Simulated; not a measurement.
Compare A (`CCC#CF`) with its isomer B (`FC1C=CC1`).

Calculated with an electronic-structure code (gas phase, PBE0-D4/def2-TZVP geometries, no zero-point term in ΔE). CBS: MP2 limit from def2 TZ/QZ plus the TZ coupled-cluster correction, frozen cores. Functionals use def2-TZVPP. B3LYP here is the variant with VWN-RPA as its local correlation; programs differ in this.

Question: Which is lower in electronic energy at CCSD(T)/CBS, and by how much? (Best estimate.)

Answer: the program gave: B, by 20.9 kcal/mol.

Question: Give E(B) − E(A) in kcal/mol with PBE-D4, MP2/def2-TZVPP, HF/def2-TZVPP, B3LYP-D4, BLYP-D4, CCSD(T)/def2-TZVPP, LDA (SPW92). (Best estimate.)

Answer: The calculation gave: PBE-D4 -21.1, MP2/def2-TZVPP -19.2, HF/def2-TZVPP -18.1, B3LYP-D4 -18.4, BLYP-D4 -16.8, CCSD(T)/def2-TZVPP -20.4, LDA (SPW92) -23.9. None reverses the order clearly.

Question: Does the order hold for the free energy at 298.15 K (harmonic terms from PBE0-D4)? (Best estimate.)

Answer: the program gave: Yes: G(B) − G(A) = -19.1 kcal/mol.

Largest T1 diagnostic: 0.011.

From PBE to PBE0 (25 % exact exchange), in def2-TZVPP and without D4, E(B) − E(A) moves by −1.8 kcal/mol. At CCSD(T), def2-SVP lies +2.9 kcal/mol from the extrapolated value and def2-TZVPP +0.6 kcal/mol.

Wall-clock times of runs on species here (10 atoms): BLYP-D4/def2-TZVPP single point (2 runs), 2.9 to 3.1 s each; PBE0-D4/def2-TZVP vibrational analysis (2 runs), 3.1 to 3.6 min each. They ran on 2 threads of Arm Neoverse V1 (where recorded). Some hosts were shared, so the times are rough. The program was a development build.
